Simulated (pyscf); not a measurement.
One four-centre exchange on the singlet surface with elements of a group swapped. ωB97M-D3(BJ)/def2-TZVP, kJ/mol, from the separated reactants. Optimised with ωB97X-D3(BJ)/def2-SVP in PySCF. The separated dihydroxides are different isomers: the two OH groups are cis on Ta (one axial, one equatorial) and nearly opposite each other on Nb (both axial), so the rows differ by more than the metal.

| step | barrier | reaction energy | imaginary mode (i cm⁻¹) |
|---|---|---|---|
| HO–Ta(OH)(Cl)(Cl)–Cl + HCl → HO–Ta(Cl)(Cl)(Cl)–Cl + H₂O | … | … | 553 |
| HO–Nb(OH)(Cl)(Cl)–Cl + HCl → HO–Nb(Cl)(Cl)(Cl)–Cl + H₂O | 18.4 | +10.7 | 582 |

Complete the blanks.


- HO–Ta(OH)(Cl)(Cl)–Cl + HCl → HO–Ta(Cl)(Cl)(Cl)–Cl + H₂O, barrier: 12.4
- HO–Ta(OH)(Cl)(Cl)–Cl + HCl → HO–Ta(Cl)(Cl)(Cl)–Cl + H₂O, reaction energy: +7.9

Row 1: On the reactant side the descent ends in an adduct with a Cl–Ta contact, 22.9 kJ/mol under the separated species and 17.5 kJ/mol under the saddle at ωB97X-D3(BJ)/def2-TZVP. On the product side the descent ends in an adduct with a O–Ta contact (not fully relaxed), 90.8 kJ/mol under the separated species and 91.7 kJ/mol under the saddle at ωB97X-D3(BJ)/def2-TZVP. Row 2: On the reactant side the descent ends in an adduct with a Cl–Nb contact, 17.1 kJ/mol under the separated species and 20.1 kJ/mol under the saddle at ωB97X-D3(BJ)/def2-TZVP. On the product side the descent ends in an adduct with a Nb–O contact, 84.2 kJ/mol under the separated species and 89.7 kJ/mol under the saddle at ωB97X-D3(BJ)/def2-TZVP. Each row is the saddle that its search found. Elements past Kr carry the def2 core potentials, without spin-orbit coupling.
